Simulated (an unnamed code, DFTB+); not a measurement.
**Loss of CH4: C3H5O → C2HO + CH4**

Species: C3H5O `C=CC[O]`, doublet; C2HO (ethynyloxy radical) `C#C[O]`, doublet; CH4 (methane) `C`, singlet. This is a balance of energies; it says nothing on the path, which may need atoms to shift.

Shapes, held fixed at every level: PBE0-D4/def2-TZVP. Flexible molecules stand in one conformer, not always the lowest. Programs: unnamed code, DFTB+ 25.1. The zero-point and thermal change to 298 K, harmonic and unscaled (PBE0-D4/def2-TZVP), is -11.8 kJ/mol.

```json
{"level": "MP2/def2-SVP", "kind": "perturbation theory", "ΔH(298 K) (kJ/mol)": "-9.7", "less CCSD(T)/CBS estimate": "-16.9", "core time (sum over the molecules)": "–"}
{"level": "DFTB2", "kind": "semi-empirical", "ΔH(298 K) (kJ/mol)": "-34.6", "less CCSD(T)/CBS estimate": "-41.8", "core time (sum over the molecules)": "–"}
{"level": "B3LYP-D4/def2-TZVPP", "kind": "global hybrid", "ΔH(298 K) (kJ/mol)": "-2.9", "less CCSD(T)/CBS estimate": "-10.1", "core time (sum over the molecules)": "41 s"}
{"level": "PBE0-D4/def2-TZVPP", "kind": "global hybrid", "ΔH(298 K) (kJ/mol)": "+16.3", "less CCSD(T)/CBS estimate": "+9.1", "core time (sum over the molecules)": "35 s"}
{"level": "wB97M-V/def2-TZVPP", "kind": "range-separated hybrid", "ΔH(298 K) (kJ/mol)": "+7.6", "less CCSD(T)/CBS estimate": "+0.4", "core time (sum over the molecules)": "2.4 min"}
{"level": "wB97X-V/def2-TZVPP", "kind": "range-separated hybrid", "ΔH(298 K) (kJ/mol)": "+16.5", "less CCSD(T)/CBS estimate": "+9.3", "core time (sum over the molecules)": "90 s"}
{"level": "B2PLYP/def2-TZVPP", "kind": "double hybrid", "ΔH(298 K) (kJ/mol)": "-11.8", "less CCSD(T)/CBS estimate": "-19.0", "core time (sum over the molecules)": "44 s"}
{"level": "CCSD(T)/def2-TZVPP", "kind": "coupled cluster or CI", "ΔH(298 K) (kJ/mol)": "+5.5", "less CCSD(T)/CBS estimate": "-1.7", "core time (sum over the molecules)": "12 min"}
{"level": "CCSD(T)/CBS estimate", "kind": "coupled cluster or CI", "ΔH(298 K) (kJ/mol)": "+7.2", "less CCSD(T)/CBS estimate": "0.0", "core time (sum over the molecules)": "18 min"}
```

The highest level, CCSD(T)/CBS estimate, gives ΔH(298 K) = +7.2 kJ/mol; the levels span -34.6 to +16.5. They disagree on the sign: 5 of 9 are positive. The column of differences is taken from that level and isn't an error. No measured value is set beside it here. Spin contamination: C2HO (⟨S²⟩ up to 0.81). Open shells run unrestricted. The CBS estimate extrapolates MP2 from def2-TZVPP and def2-QZVPP and adds CCSD(T) − MP2 in the triple-zeta set, cores frozen. Core time is wall time times threads, on shared x86 and Arm servers, and rough.

Time and hardware: wall time on Intel Xeon 6975P-C (Granite Rapids) or Intel Xeon Platinum 8259CL (Skylake/Cascade Lake), where recorded. PBE0-D4/def2-TZVPP single point in the unnamed code (3 runs, 4 to 9 atoms), 0.25 to 7 s each on 2 to 4 threads; wB97X-V/def2-TZVPP single point in the unnamed code (3 runs, 4 to 9 atoms), 0.75 to 17 s each on 2 to 4 threads; PBE0-D4/def2-TZVP vibrational analysis in the unnamed code (3 runs, 4 to 9 atoms), 1.7 to 88 s each on 2 to 4 threads. The times give a sense of scale, and aren't a controlled comparison. Some hosts were shared, and the unnamed code was a development build.
